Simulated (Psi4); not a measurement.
**MgNH2Cl (SMILES [NH2][Mg][Cl]) at B2PLYP/def2-SVPD (density fitting for correlation)**

Aim: the energy change on altering one bond length of MgNH2Cl at B2PLYP/def2-SVPD (density fitting for correlation), from 2 runs. 

The results are computed with Psi4 1.11.

3 further runs of the same task are left out: 3 that didn't finish.

## 1. The system as given

MgNH2Cl: 5 atoms, total charge 0, spin state singlet. SMILES: `[NH2][Mg][Cl]`. Geometry: relaxed at PBE0-D4/def2-TZVP.

Bond lengths: N1–Mg2 1.874 Å, Mg2–Cl3 2.184 Å, N1–H4 1.009 Å, N1–H5 1.009 Å. Angles: N1–Mg2–Cl3 180.0°, Mg2–N1–H4 126.3°, Mg2–N1–H5 126.3°, H4–N1–H5 107.3°.

## 2. A single-point energy at B2PLYP/def2-SVPD (density fitting for correlation)

File calc.py:

```python
import psi4

psi4.set_memory('1600 MB')
psi4.set_num_threads(1)
psi4.core.set_output_file('run.log', False)

molecule = psi4.geometry("""
N     -0.617700     0.544600    -0.444600
Mg     0.624500    -0.561800     0.418000
Cl     2.072300    -1.850800     1.423300
H     -0.787700     1.519100    -0.248100
H     -1.241500     0.275300    -1.190000
symmetry c1
no_reorient
no_com
""")

options = {'basis': 'def2-SVPD', 'puream': True, 'e_convergence': 1e-09, 'd_convergence': 1e-08, 'scf_type': 'pk', 'dft_radial_points': 99, 'dft_spherical_points': 590, 'num_frozen_docc': 7}
psi4.set_options(options)

e = psi4.energy("b2plyp", molecule=molecule)
print('E =', round(e, 9))
for k, v in sorted(psi4.core.scalar_variables().items()):
    print(f'{k:45s} {v:18.10f}')
```

Launch:

```
python calc.py
```

run.log:

```text
[...]
  Running in c1 symmetry.
[...]
  Nuclear repulsion =  105.039113346600317
[...]
  Multiplicity = 1
[...]
  Nalpha       = 19
  Nbeta        = 19
[...]
    Number of basis functions: 84
[...]
   @RKS iter   1:  -715.36825137545054   -5.28261e-01   9.28113e-03 DIIS/ADIIS
[...]
   @RKS iter  10:  -715.65735651224315   -4.63842e-11   9.82332e-09 DIIS
[...]
    Orbital Energies [Eh]
    ---------------------
    Doubly Occupied:
       1A   -102.850498     2A    -47.782835     3A    -14.796634
       4A     -9.880560     5A     -7.524258     6A     -7.521958
       7A     -7.521899     8A     -3.421091     9A     -2.076148
      10A     -2.075071    11A     -2.072211    12A     -0.902151
      13A     -0.884916    14A     -0.517482    15A     -0.431029
      16A     -0.397437    17A     -0.362818    18A     -0.362668
      19A     -0.293129
[...]
  @RKS Final Energy:  -715.65735651224315
   => Energetics <=
    Nuclear Repulsion Energy =            105.0391133466003168
    One-Electron Energy =               -1200.1453398227699836
    Two-Electron Energy =                 404.4871788839685109
    DFT Exchange-Correlation Energy =     -25.0383089200419064
    Empirical Dispersion Energy =           0.0000000000000000
    VV10 Nonlocal Energy =                  0.0000000000000000
    Total Energy =                       -715.6573565122431546
[...]
 Multipole Moments:
 ------------------------------------------------------------------------------------
     Multipole            Electronic (a.u.)      Nuclear  (a.u.)        Total (a.u.)
 ------------------------------------------------------------------------------------
 L = 1.  Multiply by 2.5417464519 to convert [e a0] to [Debye]
 Dipole X            :        -69.3326341           68.7293392           -0.6032950
 Dipole Y            :         62.1385539          -61.6024261            0.5361278
 Dipole Z            :        -47.0220562           46.6040478           -0.4180085
 Magnitude           :                                                    0.9089164
[...]
```

Standard output:

```text
E = -715.7806997
B2PLYP DOUBLE-HYBRID CORRECTION ENERGY             -0.1233431881
B2PLYP TOTAL ENERGY                              -715.7806997004
CURRENT ENERGY                                   -715.7806997004
CURRENT REFERENCE ENERGY                         -715.6573565122
DD SOLVATION ENERGY                                 0.0000000000
DFT FUNCTIONAL TOTAL ENERGY                      -715.6573565122
DFT TOTAL ENERGY                                 -715.7806997004
DFT VV10 ENERGY                                     0.0000000000
DFT XC ENERGY                                     -25.0383089200
DOUBLE-HYBRID CORRECTION ENERGY                    -0.1233431881
GRID ELECTRONS ALPHA                               18.9999998271
GRID ELECTRONS BETA                                18.9999998271
GRID ELECTRONS TOTAL                               37.9999996543
NUCLEAR REPULSION ENERGY                          105.0391133466
ONE-ELECTRON ENERGY                             -1200.1453398228
PCM POLARIZATION ENERGY                             0.0000000000
PE ENERGY                                           0.0000000000
SCF ITERATION ENERGY                             -715.6573565122
SCF ITERATIONS                                     10.0000000000
SCF TOTAL ENERGY                                 -715.6573565122
TWO-ELECTRON ENERGY                               404.4871788840
XC GRID RADIAL POINTS                              99.0000000000
XC GRID SPHERICAL POINTS                          590.0000000000
XC GRID TOTAL POINTS                           281221.0000000000
```

It took 9 s on 1 thread of Intel Xeon Platinum 8488C (Sapphire Rapids), shared host; peak memory 0.87 GiB.

## 3. The distorted shape

File run_ase.py:

```python
import numpy as np
from ase.calculators.psi4 import Psi4
from ase import Atoms

a = Atoms(['N', 'Mg', 'Cl', 'H', 'H'], positions=[
    [-0.524122, 0.584998, -0.332781],
    [0.718078, -0.521402, 0.529819],
    [2.165878, -1.810402, 1.535119],
    [-0.694122, 1.559498, -0.136281],
    [-1.241500, 0.275300, -1.190000],
])
calc = Psi4(atoms=a, method='b2plyp', basis='def2-SVPD', memory='1600MB', num_threads=1, charge=0, multiplicity=1, label='psi4-calc', reference='rks')
calc.psi4.set_options({'puream': True, 'e_convergence': 1e-09, 'd_convergence': 1e-08, 'scf_type': 'pk', 'dft_radial_points': 99, 'dft_spherical_points': 590, 'num_frozen_docc': 7})
a.calc = calc

print(f'energy: {a.get_potential_energy():.6f} eV')
```

Launch:

```
python run_ase.py
```

psi4-calc.dat:

```text
[...]
  Running in c1 symmetry.
[...]
  Nuclear repulsion =  104.381850552074638
[...]
  Multiplicity = 1
[...]
  Nalpha       = 19
  Nbeta        = 19
[...]
    Number of basis functions: 84
[...]
   @RKS iter   1:  -715.34923497115778   -5.77759e-01   9.24148e-03 ADIIS/DIIS
[...]
   @RKS iter  11:  -715.64237963490734   -2.38742e-12   2.81013e-09 DIIS
[...]
    Orbital Energies [Eh]
    ---------------------
    Doubly Occupied:
       1A   -102.850567     2A    -47.783695     3A    -14.810107
       4A     -9.880641     5A     -7.524342     6A     -7.522034
       7A     -7.521975     8A     -3.421794     9A     -2.076852
      10A     -2.075771    11A     -2.072972    12A     -0.885850
      13A     -0.880214    14A     -0.495056    15A     -0.425578
      16A     -0.396096    17A     -0.362871    18A     -0.362724
      19A     -0.291908
[...]
  @RKS Final Energy:  -715.64237963490734
   => Energetics <=
    Nuclear Repulsion Energy =            104.3818505520746385
    One-Electron Energy =               -1198.8873506190009266
    Two-Electron Energy =                 403.8740550925488151
    DFT Exchange-Correlation Energy =     -25.0109346605298875
    Empirical Dispersion Energy =           0.0000000000000000
    VV10 Nonlocal Energy =                  0.0000000000000000
    Total Energy =                       -715.6423796349073427
[...]
 Multipole Moments:
 ------------------------------------------------------------------------------------
     Multipole            Electronic (a.u.)      Nuclear  (a.u.)        Total (a.u.)
 ------------------------------------------------------------------------------------
 L = 1.  Multiply by 2.5417464519 to convert [e a0] to [Debye]
 Dipole X            :          4.2610805           -4.8689960           -0.6079155
 Dipole Y            :         -3.6893217            4.2199151            0.5305934
 Dipole Z            :          2.9972386           -3.4221450           -0.4249065
 Magnitude           :                                                    0.9119408
[...]
```

The script printed:

```text
energy: -19477.025967 eV
```

Run time: 9.6 s. Hardware: 1 thread of Intel Xeon Platinum 8488C (Sapphire Rapids), shared host; peak memory 0.89 GiB.

## 4. Outcome

At B2PLYP/def2-SVPD (density fitting for correlation), 7 core orbitals frozen:

```
                                                         quantity          value
                                        first shape: total energy  -715.78070 Eh
                   first shape: HOMO energy (SCF part's orbitals)       -7.98 eV
                   first shape: LUMO energy (SCF part's orbitals)       -0.54 eV
                 first shape: HOMO–LUMO gap (SCF part's orbitals)        7.43 eV
                                    distorted shape: total energy  -715.76751 Eh
               distorted shape: HOMO energy (SCF part's orbitals)       -7.94 eV
               distorted shape: LUMO energy (SCF part's orbitals)       -0.59 eV
             distorted shape: HOMO–LUMO gap (SCF part's orbitals)        7.35 eV
energy change with the N1–H5 bond stretched from 1.009 to 1.160 Å       0.359 eV
```

With the N1–H5 bond stretched from 1.009 to 1.160 Å the energy rises by 0.36 eV (8.3 kcal/mol). The first shape isn't relaxed at this level, so the change isn't measured from a minimum.
